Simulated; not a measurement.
Breaking the C1–H3 bond in C2H6 (SMILES CC) (multiplicity 1 held, fragments rigid). Energies count from the point at 1.092 Å.
Geometry at that point (charge 0, multiplicity 1):
```json
[
 {"atom": "C", "x (Å)": "-0.7587", "y (Å)": "0.0812", "z (Å)": "-0.0131"},
 {"atom": "C", "x (Å)": "0.7587", "y (Å)": "-0.0812", "z (Å)": "0.0131"},
 {"atom": "H", "x (Å)": "-1.2187", "y (Å)": "-0.6010", "z (Å)": "-0.7308"},
 {"atom": "H", "x (Å)": "-1.0444", "y (Å)": "1.0969", "z (Å)": "-0.2942"},
 {"atom": "H", "x (Å)": "-1.1970", "y (Å)": "-0.1254", "z (Å)": "0.9654"},
 {"atom": "H", "x (Å)": "1.0444", "y (Å)": "-1.0969", "z (Å)": "0.2942"},
 {"atom": "H", "x (Å)": "1.2187", "y (Å)": "0.6010", "z (Å)": "0.7308"},
 {"atom": "H", "x (Å)": "1.1970", "y (Å)": "0.1254", "z (Å)": "-0.9654"}
]
```

R- and RO- levels are restricted; in cc, def2 and unpolarised 6-31G sets they are followed outwards from rest. U- levels take the lowest unrestricted solution at each point, which mixes spins at long bonds. Active spaces are followed from a long bond inwards. Curves can end on different states.

Frozen-core correlation.

Run with an electronic-structure code (Gaussian basis) for Hartree–Fock, density functionals and correlated methods. Each number belongs to the level named beside it.

One of these levels gives 185.41 kcal/mol for the energy at R = 3.494 Å. Which?
(A) R-SCS-MP2/cc-pVDZ
(B) U-MP2/cc-pVDZ
(C) CASSCF(2,2)/cc-pVDZ
(D) R-HF/cc-pVDZ

D, R-HF/cc-pVDZ. The others give 109.62 (U-MP2/cc-pVDZ), 141.51 (R-SCS-MP2/cc-pVDZ), 99.37 (CASSCF(2,2)/cc-pVDZ)

Doubts at one or more of the structures used: a restricted determinant that unrestricted orbitals would lower (R-HF/cc-pVDZ, R-SCS-MP2/cc-pVDZ); a spin-contaminated determinant (U-MP2/cc-pVDZ).

The program is a code for electronic structure.
